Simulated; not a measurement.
System: C2H10OSi2, net charge 0, singlet state. SMILES: COC[SiH2][SiH3]
Geometry from a B3LYP-D3(BJ)/def2-TZVP optimisation:
```
C
H 1 1.0996
H 1 1.1002 2 106.83
O 1 1.4199 2 110.81 3 120.66
C 4 1.4125 1 113.15 2 -58.68
H 5 1.0891 4 107.39 1 -179.73
H 5 1.0972 6 109.23 4 120.69
H 5 1.0973 6 109.24 7 118.63
Si 1 1.8975 2 111.01 3 -119.79
H 9 1.4838 1 110.06 2 -49.64
H 9 1.4862 10 108.16 1 -117.83
Si 9 2.3430 10 110.70 11 -121.52
H 12 1.4812 9 111.12 10 -50.60
H 12 1.4846 13 108.84 9 120.75
H 12 1.4847 13 108.49 14 117.53
```
Charge 0, spin multiplicity 1.

Wanted: enthalpy of formation at 298 K, in kcal/mol. Conventions: non-relativistic; frozen cores in correlated levels; no spin-orbit coupling; 6-31G* and kin with 6d, 5d where marked; no dispersion term unless named; UHF or UKS for open shells. CBS marks a two-point X^-3 extrapolation of the correlation energy; Hartree-Fock from the larger set. Ab initio and DFT rows: single points at B3LYP-D3(BJ) geometries, with unscaled harmonic terms from B3LYP/6-31G* at its own minima, enthalpies of formation by atomisation with measured atoms.

| species | coefficient | E at PBE/6-31G*, Eh | E at wB97X-V/def2-TZVPD, Eh | H(298 K) - E, kcal/mol |
|---|---|---|---|---|
| COC[SiH2][SiH3] | +1 | -735.85829 | -736.34953 | 76.75 |
| C atom | -2 | -37.78288 | -37.84665 | - |
| H atom | -10 | -0.49743 | -0.50049 | - |
| O atom | -1 | -74.97380 | -75.06921 | - |
| Si atom | -2 | -289.20204 | -289.31750 | - |

The atoms take no thermal term, since their enthalpies of formation at 0 K are used: the result is the sum of coefficient times E, plus the molecule's thermal term, plus number times (enthalpy of formation minus H(298) - H(0)) over the atoms. Measured values of the atoms (G2/97 table in ASE), kcal/mol:

```csv
atom,number,enthalpy of formation of the gas at 0 K,H(298) - H(0) of the element's standard state
C,2,169.98,0.25
H,10,51.63,1.01
O,1,58.99,1.04
Si,2,106.60,0.76
```

Coupled cluster is a level with limits of its own, used here on species with T1 under 0.025 (0.045 for open shells) and stable references: CCSD(T)/CBS(cc-pV(T+d)Z,cc-pV(Q+d)Z). Value to compare with, CCSD(T)/CBS(cc-pV(T+d)Z,cc-pV(Q+d)Z): -24.6 kcal/mol. 1 Eh = 627.5095 kcal/mol.

Task: Compute it at each level from the table, and compare with CCSD(T)/CBS(cc-pV(T+d)Z,cc-pV(Q+d)Z).

Result: 
- PBE/6-31G*: the sum of coefficient times E is -1.94035 Eh, or -1217.59 kcal/mol; the thermal terms add 76.75; the atoms' measured terms add 1115.29. Result: -25.5 kcal/mol. Its difference against CCSD(T)/CBS(cc-pV(T+d)Z,cc-pV(Q+d)Z) is -0.9 kcal/mol.
- wB97X-V/def2-TZVPD: the sum of coefficient times E is -1.94712 Eh, or -1221.84 kcal/mol; the thermal terms add 76.75; the atoms' measured terms add 1115.29. Result: -29.8 kcal/mol. Its difference against CCSD(T)/CBS(cc-pV(T+d)Z,cc-pV(Q+d)Z) is -5.2 kcal/mol.
